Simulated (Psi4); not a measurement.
**M06-2X/aug-cc-pVDZ (density fitting with cc-pvdz-jkfit, sweep point 2) run of [C3H5]+ (SMILES C=C[CH2+])**

What is the vertical electron affinity of [C3H5]+ at M06-2X/aug-cc-pVDZ (density fitting with cc-pvdz-jkfit, sweep point 2)? 

The results are computed with Psi4 1.11.

4 further runs of the same task are left out: 2 that didn't finish, 2 set aside as unsound or not needed.

### 1 The molecule

The species is [C3H5]+ (8 atoms), meant as a singlet with charge +1. SMILES: `C=C[CH2+]`. Geometry: relaxed at GFN2-xTB. This is one conformer, not always the lowest.

Bond lengths: C1–C2 1.378 Å, C2–C3 1.378 Å, C1–H4 1.086 Å, C1–H5 1.085 Å, C2–H6 1.085 Å, C3–H7 1.085 Å, C3–H8 1.085 Å. Angles: C1–C2–C3 120.5°, C1–C2–H6 119.7°, C3–C2–H6 119.7°, C2–C1–H4 121.5°, C2–C1–H5 121.4°, C2–C3–H7 121.5°, C2–C3–H8 121.4°, H4–C1–H5 117.0°, H7–C3–H8 117.0°.

### 2 The energy at M06-2X/aug-cc-pVDZ (density fitting with cc-pvdz-jkfit, sweep point 2)

Contents of input.inp:

```
memory 1.6 GB

molecule molecule1 {
  1 1
  C     -0.431680     0.929200    -0.640040
  C      0.288370     0.270730     0.333130
  C      0.246320    -1.103190     0.426060
  H     -1.045870     0.390100    -1.354500
  H     -0.408640     2.010450    -0.726290
  H      0.892890     0.839450     1.032560
  H     -0.348010    -1.700610    -0.257880
  H      0.806630    -1.636120     1.186960
  symmetry c1
}

set {
  puream               true
  scf_type             df
  dft_radial_points    99
  dft_spherical_points 590
  df_basis_scf         cc-pvdz-jkfit
}

result, w = energy("m06-2x/aug-cc-pVDZ", return_wfn=True)
```

Started as:

```sh
psi4 input.inp input.out -n 1
```

input.out:

```text
[...]
  Running in c1 symmetry.
[...]
  Nuclear repulsion =   65.336714178785371
[...]
  Multiplicity = 1
[...]
  Nalpha       = 11
  Nbeta        = 11
[...]
    Number of basis functions: 114
[...]
   @DF-RKS iter   1:  -116.81869880687093   -3.29867e-01   3.56117e-03 DIIS/ADIIS
[...]
   @DF-RKS iter   8:  -116.90968453977545   -7.84691e-09   3.98078e-07 DIIS
[...]
    Orbital Energies [Eh]
    ---------------------
    Doubly Occupied:
       1A    -10.866765     2A    -10.866621     3A    -10.809956
       4A     -1.171135     5A     -1.034551     6A     -0.896391
       7A     -0.816171     8A     -0.772315     9A     -0.708698
      10A     -0.681416    11A     -0.626324
[...]
  @DF-RKS Final Energy:  -116.90968453977545
   => Energetics <=
    Nuclear Repulsion Energy =             65.3367141787853711
    One-Electron Energy =                -278.9823285277157652
    Two-Electron Energy =                 105.2689745810697843
    DFT Exchange-Correlation Energy =      -8.5330447719148399
    Empirical Dispersion Energy =           0.0000000000000000
    VV10 Nonlocal Energy =                  0.0000000000000000
    Total Energy =                       -116.9096845397754549
[...]
 Multipole Moments:
 ------------------------------------------------------------------------------------
     Multipole            Electronic (a.u.)      Nuclear  (a.u.)        Total (a.u.)
 ------------------------------------------------------------------------------------
 L = 1.  Multiply by 2.5417464519 to convert [e a0] to [Debye]
 Dipole X            :          0.0808906           -0.2258884           -0.1449977
 Dipole Y            :          0.0768175           -0.2121385           -0.1353211
 Dipole Z            :          0.0937136           -0.2612909           -0.1675773
 Magnitude           :                                                    0.2596503
[...]
```

Wall time 25 s (1 thread of Intel Xeon 6975P-C (Granite Rapids), shared host); peak memory 1.2 GiB.

### 3 Doublet neutral C3H5, same level

Contents of calc.inp:

```
memory 1.6 GB

molecule m {
  0 2
  C     -0.431680     0.929200    -0.640040
  C      0.288370     0.270730     0.333130
  C      0.246320    -1.103190     0.426060
  H     -1.045870     0.390100    -1.354500
  H     -0.408640     2.010450    -0.726290
  H      0.892890     0.839450     1.032560
  H     -0.348010    -1.700610    -0.257880
  H      0.806630    -1.636120     1.186960
  symmetry c1
}

set globals {
  reference            uks
  puream               true
  scf_type             df
  dft_radial_points    99
  dft_spherical_points 590
  df_basis_scf         cc-pvdz-jkfit
  maxiter              150
}

e_tot, wfn = energy("m06-2x/aug-cc-pVDZ", return_wfn=True)
```

Started as:

```sh
psi4 calc.inp calc.out -n 1
```

calc.out:

```text
[...]
  Running in c1 symmetry.
[...]
  Nuclear repulsion =   65.336714178785371
[...]
  Multiplicity = 2
[...]
  Nalpha       = 12
  Nbeta        = 11
[...]
    Number of basis functions: 114
[...]
   @DF-UKS iter   1:  -116.97664763607530   -4.87816e-01   5.44412e-03 DIIS/ADIIS
[...]
   @DF-UKS iter   8:  -117.20411610334097   -4.17346e-07   7.38753e-07 DIIS
[...]
   @S^2 Observed:                7.806398571E-01
[...]
    Orbital Energies [Eh]
    ---------------------
    Alpha Occupied:
       1A    -10.555304     2A    -10.554407     3A    -10.554022
       4A     -0.900819     5A     -0.769177     6A     -0.639987
       7A     -0.554310     8A     -0.505545     9A     -0.442663
      10A     -0.429265    11A     -0.390107    12A     -0.242945
    Alpha Virtual:
      13A      0.000129    14A      0.012453    15A      0.013360
      16A      0.038412    17A      0.040323    18A      0.043648
      19A      0.076605    20A      0.089659    21A      0.099960
      22A      0.101044    23A      0.107814    24A      0.117177
      25A      0.126026    26A      0.129573    27A      0.131652
[...]
  @DF-UKS Final Energy:  -117.20411610334097
   => Energetics <=
    Nuclear Repulsion Energy =             65.3367141787853711
    One-Electron Energy =                -285.2158406022539339
    Two-Electron Energy =                 111.3639815635068686
    DFT Exchange-Correlation Energy =      -8.6889712433792692
    Empirical Dispersion Energy =           0.0000000000000000
    VV10 Nonlocal Energy =                  0.0000000000000000
    Total Energy =                       -117.2041161033409651
[...]
 Multipole Moments:
 ------------------------------------------------------------------------------------
     Multipole            Electronic (a.u.)      Nuclear  (a.u.)        Total (a.u.)
 ------------------------------------------------------------------------------------
 L = 1.  Multiply by 2.5417464519 to convert [e a0] to [Debye]
 Dipole X            :          0.2322062           -0.2258884            0.0063178
 Dipole Y            :          0.2181100           -0.2121385            0.0059715
 Dipole Z            :          0.2684985           -0.2612909            0.0072076
 Magnitude           :                                                    0.0112926
[...]
```

Wall time 38 s (1 thread of Intel Xeon 6975P-C (Granite Rapids), shared host); peak memory 1.2 GiB.

### 4 What came out

At M06-2X/aug-cc-pVDZ (density fitting with cc-pvdz-jkfit, sweep point 2):

| quantity | value |
| --- | --- |
| singlet [C3H5]+: total energy | -116.90968 Eh |
| singlet [C3H5]+: HOMO energy | -17.04 eV |
| singlet [C3H5]+: LUMO energy | -9.32 eV |
| singlet [C3H5]+: HOMO–LUMO gap | 7.72 eV |
| doublet neutral C3H5: total energy | -117.20412 Eh |
| doublet neutral C3H5: dipole moment | 0.03 D |
| doublet neutral C3H5: HOMO energy (highest over α and β) | -6.61 eV |
| doublet neutral C3H5: LUMO energy (lowest over α and β) | -1.27 eV |
| doublet neutral C3H5: ⟨S²⟩ | 0.781 |
| vertical electron affinity (to the doublet neutral) | 8.012 eV |

**Reading.** At fixed nuclei the extra electron is bound by 8.01 eV (773 kJ/mol).
